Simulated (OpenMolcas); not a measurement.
# A workflow on BH3 (SMILES [H]B([H])[H]), part 2 of 2

OpenMolcas 26.06.

## (5) A structure relaxation at CASSCF(6,7)/ANO-XS-VDZP (DKH2, 3 states averaged, root 2) (run 15)

step15.inp reads:

```
>>> EXPORT MOLCAS_PRINT=2

&GATEWAY
  Coord
  4
  angstrom
  B        0.000060       0.000030      -0.001400
  H        1.163870      -0.030320       0.015280
  H       -0.555340       1.023410      -0.018650
  H       -0.608600      -0.993120       0.004770
  Basis = ANO-XS-VDZP
  Group = NoSym
>>> COPY $CurrDir/step2.RasOrb $Project.RasOrb
>>> EXPORT MOLCAS_MAXITER=40
>>> Do While

&SEWARD
  Relativistic = R02E00

&RASSCF
  FileOrb = $Project.RasOrb
  Spin = 1
  Nactel = 6 0 0
  Inactive = 1
  Ras2 = 7
  CIRoot = 3 3 1
  RlxRoot = 2
  OrbListing = Nothing
  OrbAppear = Compact

&SLAPAF
>>> EndDo
```

Started as:

```console
export MOLCAS_MEM=1860
pymolcas step15.inp > step15.log
```

Standard output:

```text
--- Start Module: gateway ---

                                              &GATEWAY

                       available to each process: 1.9 GB of memory, 1 thread

++    Symmetry information:
      ---------------------

                    Character Table for C1

                             E
                    a        1  x, y, xy, Rz, z, xz, Ry, yz, Rx, I
--

++    Basis set information:
      ----------------------

      Basis set label: B.ANO-XS...3S2P1D.

      Electronic valence basis set:
      ------------------
      Associated Effective Charge   5.000000 au
      Associated Actual Charge      5.000000 au
      Nuclear Model: Finite nucleus - Gaussian distribution
        Gaussian exponent, Xi/bohr**(-2):  7.11787E+08

      Shell  nPrim  nBasis  Cartesian Spherical Contaminant
         s       8       3        X
         p       4       2        X
         d       1       1                 X

      Basis set label: H.ANO-XS...2S1P.

      Electronic valence basis set:
      ------------------
      Associated Effective Charge   1.000000 au
      Associated Actual Charge      1.000000 au
      Nuclear Model: Finite nucleus - Gaussian distribution
        Gaussian exponent, Xi/bohr**(-2):  2.12482E+09

      Shell  nPrim  nBasis  Cartesian Spherical Contaminant
         s       4       2        X
         p       1       1        X
--

++    Molecular structure info:
      -------------------------

                    ************************************************
                    **** Cartesian Coordinates / bohr, angstrom ****
                    ************************************************

     Center  Label                x              y              z                     x              y              z
        1      B1               0.000113       0.000057      -0.002646              0.000060       0.000030      -0.001400
        2      H2               2.199396      -0.057296       0.028875              1.163870      -0.030320       0.015280
        3      H3              -1.049441       1.933965      -0.035243             -0.555340       1.023410      -0.018650
        4      H4              -1.150087      -1.876725       0.009014             -0.608600      -0.993120       0.004770

                    ***************************************
                    *    InterNuclear Distances / bohr    *
                    ***************************************

               1 B1            2 H2            3 H3            4 H4
    1 B1       0.000000
    2 H2       2.200256        0.000000
    3 H3       2.200597        3.811059        0.000000
    4 H4       2.201228        3.811791        3.812275        0.000000

                    *******************************************
                    *    InterNuclear Distances / angstrom    *
                    *******************************************

               1 B1            2 H2            3 H3            4 H4
    1 B1       0.000000
    2 H2       1.164325        0.000000
    3 H3       1.164506        2.016725        0.000000
    4 H4       1.164840        2.017113        2.017369        0.000000

                    **************************************
                    *    Valence Bond Angles / degree    *
                    **************************************
                          Atom centers                 Phi
                      2 H2       1 B1       3 H3       119.99
                      2 H2       1 B1       4 H4       120.00
                      3 H3       1 B1       4 H4       120.01
--

            Nuclear Potential Energy              7.60308191 au

--- Stop Module: gateway /rc=_RC_ALL_IS_WELL_ ---

>>> COPY step2.RasOrb step15.RasOrb

>>> EXPORT MOLCAS_MAXITER = 40

--- Start Module: seward ---

                                              &SEWARD

                       available to each process: 1.9 GB of memory, 1 thread

               SEWARD will generate:
                  Multipole Moment integrals up to order  2
                  Kinetic Energy integrals
                  Nuclear Attraction integrals (finite nuclei - Gaussian type)
                  One-Electron Hamiltonian integrals
                  Velocity integrals
                  Relativistic Douglas-Kroll-Hess integrals:
                    - Parametrization         : EXP
                    - DKH order of Hamiltonian: 2
                    - DKH order of Properties : 0
                         - multipole moment operators
                         - electric potential operators
                         - contact operators
                  Orbital angular momentum around (  0.0001   0.0000  -0.0019 )
                  Velocity quadrupole around (  0.0001   0.0000  -0.0019 )
                  Two-Electron Repulsion integrals

                   Integrals are discarded if absolute value <: 1.00E-14
                   Integral cutoff threshold is set to       <: 1.00E-16

            Nuclear Potential Energy              7.60308191 au

      Basis set specifications :
      Symmetry species         a
      Basis functions           29

--- Stop Module: seward /rc=_RC_ALL_IS_WELL_ ---

--- Start Module: rasscf ---

                                              &RASSCF

                       available to each process: 1.9 GB of memory, 1 thread

      Header of the ONEINT file:
      --------------------------

      OrdInt status: non-squared

[... 78 lines left out ...]
                                         RASSCF iterations: Energy and convergence statistics
[... 21 lines left out ...]
      energy=     -26.434177
[... 10 lines left out ...]
      conf/sym  1111111     Coeff  Weight
[... 15 lines left out ...]
      Natural orbitals and occupation numbers for root  1
[... 12 lines left out ...]
++    Final optimization conditions:
[... 17 lines left out ...]
::    RASSCF root number  2 Total energy:    -26.21272967
[... 74 lines left out ...]
      Von Neumann Entropy (Root   2) =  1.23959
[... 146 lines left out ...]
      Natural orbitals for root   1 are written to the RASORB.1 file
[... 3 lines left out ...]
      Spin density orbitals for root   2 are written to the SPDORB.2 file
[... 63 lines left out ...]
     RASSCF state energy =            -26.2127296676
[... 23 lines left out ...]
      Dipole Moment (debye):
[... 78 lines left out ...]
 Convergence criterion on energy change <=: 0.0E+00
[... 46 lines left out ...]
 Convergence not reached yet!
[... 165 lines left out ...]
Iter      Energy       Change     Norm      Max    Element    Max     Element     Final Energy Update Update   Index
[... 84 lines left out ...]
       +  Value      Threshold Converged? +  Value      Threshold Converged? +
[... 85 lines left out ...]
 Convergence not reached yet!
[... 142 lines left out ...]
Iter      Energy       Change     Norm      Max    Element    Max     Element     Final Energy Update Update   Index
[... 89 lines left out ...]
       +  Value      Threshold Converged? +  Value      Threshold Converged? +
[... 85 lines left out ...]
 Convergence not reached yet!
[... 141 lines left out ...]
Iter      Energy       Change     Norm      Max    Element    Max     Element     Final Energy Update Update   Index
[... 87 lines left out ...]
       +  Value      Threshold Converged? +  Value      Threshold Converged? +
[... 85 lines left out ...]
 Convergence not reached yet!
[... 141 lines left out ...]
Iter      Energy       Change     Norm      Max    Element    Max     Element     Final Energy Update Update   Index
[... 87 lines left out ...]
       +  Value      Threshold Converged? +  Value      Threshold Converged? +
[... 85 lines left out ...]
 Convergence not reached yet!
[... 141 lines left out ...]
Iter      Energy       Change     Norm      Max    Element    Max     Element     Final Energy Update Update   Index
[... 87 lines left out ...]
       +  Value      Threshold Converged? +  Value      Threshold Converged? +
[... 85 lines left out ...]
 Convergence not reached yet!
[... 145 lines left out ...]
Iter      Energy       Change     Norm      Max    Element    Max     Element     Final Energy Update Update   Index
[... 87 lines left out ...]
       +  Value      Threshold Converged? +  Value      Threshold Converged? +
[... 85 lines left out ...]
 Convergence not reached yet!
[... 141 lines left out ...]
Iter      Energy       Change     Norm      Max    Element    Max     Element     Final Energy Update Update   Index
[... 87 lines left out ...]
       +  Value      Threshold Converged? +  Value      Threshold Converged? +
[... 85 lines left out ...]
 Convergence not reached yet!
[... 141 lines left out ...]
Iter      Energy       Change     Norm      Max    Element    Max     Element     Final Energy Update Update   Index
[... 87 lines left out ...]
       +  Value      Threshold Converged? +  Value      Threshold Converged? +
[... 85 lines left out ...]
 Convergence not reached yet!
[... 141 lines left out ...]
Iter      Energy       Change     Norm      Max    Element    Max     Element     Final Energy Update Update   Index
[... 87 lines left out ...]
       +  Value      Threshold Converged? +  Value      Threshold Converged? +
[... 85 lines left out ...]
 Convergence not reached yet!
[... 141 lines left out ...]
Iter      Energy       Change     Norm      Max    Element    Max     Element     Final Energy Update Update   Index
[... 6 lines left out ...]
       +----------------------------------+----------------------------------+
       +    Cartesian Displacements       +    Gradient in internals         +
       +  Value      Threshold Converged? +  Value      Threshold Converged? +
 +-----+----------------------------------+----------------------------------+
 + RMS + 1.3919E-01  1.2000E-03     No    + 1.6931E-02  3.0000E-04     No    +
 +-----+----------------------------------+----------------------------------+
 + Max + 2.3007E-01  1.8000E-03     No    + 2.8328E-02  4.5000E-04     No    +
 +-----+----------------------------------+----------------------------------+

 Convergence not reached yet!

*****************************************************************************************************************
*****************************************************************************************************************

++ Geometry section

********************************************************************************
  Geometrical information of the new structure
********************************************************************************

 *********************************************************
 * Nuclear coordinates for the next iteration / bohr     *
 *********************************************************
  ATOM              X               Y               Z
  B1               0.686894        0.883608       -0.635894
  H2               2.367401       -0.327061        0.279444
  H3              -1.368224        2.116138        0.191951
  H4              -1.686090       -2.672685        0.164499

 *********************************************************
 * Nuclear coordinates for the next iteration / angstrom *
 *********************************************************
  ATOM              X               Y               Z
  B1               0.363489        0.467585       -0.336501
  H2               1.252774       -0.173073        0.147875
  H3              -0.724033        1.119812        0.101576
  H4              -0.892240       -1.414324        0.087049

--
--- Stop Module: slapaf /rc=_RC_CONTINUE_LOOP_ ---

>>> END DO

--- Start Module: seward ---
--- Stop Module: seward /rc=_RC_ALL_IS_WELL_ ---

--- Start Module: rasscf ---
--- Stop Module: rasscf /rc=_RC_ALL_IS_WELL_ ---
           step15.SpdOrb.1 step15.SpdOrb.2 step15.SpdOrb.3 xmldump
--- Module rasscf spent 1 second ---

--- Start Module: slapaf ---
--- Stop Module: slapaf /rc=_RC_INVOKED_OTHER_MODULE_ ---

--- Start Module: alaska ---
--- Stop Module: alaska /rc=_RC_INVOKED_OTHER_MODULE_ ---

--- Start Module: mclr ---

--- Stop Module: mclr /rc=_RC_ALL_IS_WELL_ ---

--- Start Module: alaska ---
--- Stop Module: alaska /rc=_RC_ALL_IS_WELL_ ---

>>> EXPORT MOLCAS_TRAP = UNKNOWN_VARIABLE

--- Start Module: slapaf ---

**********************************************************************************************************************
*                                    Energy Statistics for Geometry Optimization                                     *
**********************************************************************************************************************
                       Energy     Grad      Grad              Step                 Estimated   Geom       Hessian
Iter      Energy       Change     Norm      Max    Element    Max     Element     Final Energy Update Update   Index
  1    -26.21272967  0.00000000 0.142256  0.084648 nrc003  -0.215659* nrc004      -26.22760319 RS-RFO  None      0
  2    -26.23603464 -0.02330497 0.091571  0.042294 nrc003  -0.206940* nrc004      -26.24476207 RS-RFO  BFGS      0
  3    -26.24944665 -0.01341201 0.054980  0.021684 nrc002   0.085886* nrc002      -26.25191828 RS-RFO  BFGS      0
[... 36 lines of this table left out ...]
 40    -26.27544368  0.00421883 0.071130 -0.032109 nrc003  -0.179278* nrc003      -26.28245751 RS-RFO  BFGS      0

       +----------------------------------+----------------------------------+
       +    Cartesian Displacements       +    Gradient in internals         +
       +  Value      Threshold Converged? +  Value      Threshold Converged? +
 +-----+----------------------------------+----------------------------------+
 + RMS + 1.0294E-01  1.2000E-03     No    + 2.9039E-02  3.0000E-04     No    +
 +-----+----------------------------------+----------------------------------+
 + Max + 1.5439E-01  1.8000E-03     No    + 3.2109E-02  4.5000E-04     No    +
 +-----+----------------------------------+----------------------------------+

 No convergence after max iterations

*****************************************************************************************************************
*****************************************************************************************************************

++ Geometry section

********************************************************************************
  Geometrical information of the final structure
********************************************************************************

  NOTE: on convergence the final predicted structure will be printed here.
  This is not identical to the structure printed in the head of the output.

 *********************************************************
 * Nuclear coordinates of the final structure / bohr     *
 *********************************************************
  ATOM              X               Y               Z
  B1               0.575402        0.888306       -0.636544
  H2               2.378608       -0.259302        0.298353
  H3              -1.236422        2.036660        0.175701
  H4              -1.717607       -2.665665        0.162489

 *********************************************************
 * Nuclear coordinates of the final structure / angstrom *
 *********************************************************
  ATOM              X               Y               Z
  B1               0.304490        0.470071       -0.336844
  H2               1.258705       -0.137216        0.157882
  H3              -0.654286        1.077754        0.092977
  H4              -0.908919       -1.410609        0.085986

                    ***************************************
                    *    InterNuclear Distances / bohr    *
                    ***************************************

               1 B1            2 H2            3 H3            4 H4
    1 B1       0.000000
    2 H2       2.332935        0.000000
    3 H3       2.293723        4.284265        0.000000
    4 H4       4.304307        4.752685        4.726899        0.000000

                    *******************************************
                    *    InterNuclear Distances / angstrom    *
                    *******************************************

               1 B1            2 H2            3 H3            4 H4
    1 B1       0.000000
    2 H2       1.234536        0.000000
    3 H3       1.213786        2.267135        0.000000
    4 H4       2.277741        2.515013        2.501367        0.000000

                    **************************************
                    *    Valence Bond Angles / degree    *
                    **************************************
                          Atom centers                 Phi
                      2 H2       1 B1       3 H3       135.64
--
--- Stop Module: slapaf /rc=_RC_NOT_CONVERGED_ ---

.#######################.
.# Convergence problem #.
.#######################.

    Timing: Wall=114.23 User=90.25 System=23.40
```

It took 1.9 min on 1 thread of Arm Neoverse V1, shared host; peak memory 0.37 GiB.

The iterations ended before the threshold was met.

## (6) All runs side by side

```tsv
run	level	start basis	task	partner	energy (Eh)	dipole moment (D) of the reference	wall time
1	HF/ANO-XS-MB (DKH2)	–	energy	base	-26.289320	0.01	1.8 s
2	CASSCF(6,7)/ANO-XS-VDZP (DKH2, 3 states averaged)	ANO-XS-MB	excited	base	-26.434179	0.00	6 s
3	CASSCF(6,7)/ANO-XS-VDZP (DKH2)	–	scan	base	-26.443765	–	23 s
4	CASSCF(6,7)/ANO-XS-VDZP (DKH2)	–	scan	base	-26.443765	–	24 s
5	CASPT2[IPEA 0](6,7)/ANO-XS-VDZP (DKH2, ipea shift 0 Eh, pt2 variant RMS, 3 states averaged)	–	excited	base	-26.495130	0.00	4.8 s
6	CASPT2[IPEA 0.5](6,7)/ANO-XS-VDZP (DKH2, casscf thresholds set, ipea shift 0.5 Eh, pt2 variant MS, 3 states averaged)	–	excited	base	-26.493185	0.00	3.6 s
7	MC-PDFT[tOreLYP](6,7)/ANO-XS-VDZP (DKH2, 3 states averaged)	–	excited	base	-26.591670	–	3.9 s
8	CASPT2[IPEA 0.1](6,7)/ANO-XS-VDZP (DKH2, ipea shift 0.1 Eh, pt2 variant SS, sigma1 shift 0.2)	–	energy	B1–H2 1.75 Å	-26.437126	0.87	4.2 s
9	CASSCF(6,7)/ANO-XS-VDZP (DKH2, root 3, 3 states averaged)	–	gradient	base	-26.212706	–	3.6 s
10	MC-PDFT[tBLYP](6,7)/ANO-XS-VDZP (DKH2, 3 states averaged)	–	excited	base	-26.581608	0.00	3.9 s
11	RASSCF(6,7)/ANO-XS-VDZP (DKH2, 3 states averaged)	–	excited	base	-26.434104	0.00	61 s
12	SC-NEVPT2(6,7)/ANO-XS-VDZP (DKH2, pt2 variant QD-SC-NEVPT2, 3 states averaged)	–	excited	base	-26.489435	0.00	4.2 s
13	CASPT2(6,7)/ANO-XS-VDZP (DKH2, ipea shift 0.25 Eh, pt2 variant XMS, real shift 0.1 Eh, 3 states averaged)	–	excited	base	-26.495619	0.00	3.6 s
14	CASSCF(6,7)/ANO-XS-VDZP (DKH2, 3 states averaged)	–	excited	base	-26.434177	0.00	2.9 s
15	CASSCF(6,7)/ANO-XS-VDZP (DKH2, 3 states averaged, root 2)	–	optimise	base	not converged	–	1.9 min
```

## (7) Outcome

This closing draws on all 2 parts.

```
                                                                          quantity         value
                  run 14, CASSCF(6,7)/ANO-XS-VDZP: energy of the lowest of 3 roots  -26.43418 Eh
                   run 14, CASSCF(6,7)/ANO-XS-VDZP: dipole moment (CASSCF density)        0.00 D
run 14, CASSCF(6,7)/ANO-XS-VDZP: lowest excitation energy within this active space       6.03 eV
```

**Reading.** In run 1 the basis is minimal, so the values are rough. All runs together took 4.5 min, the longest 1.9 min. 1 of the 15 runs did not end normally.
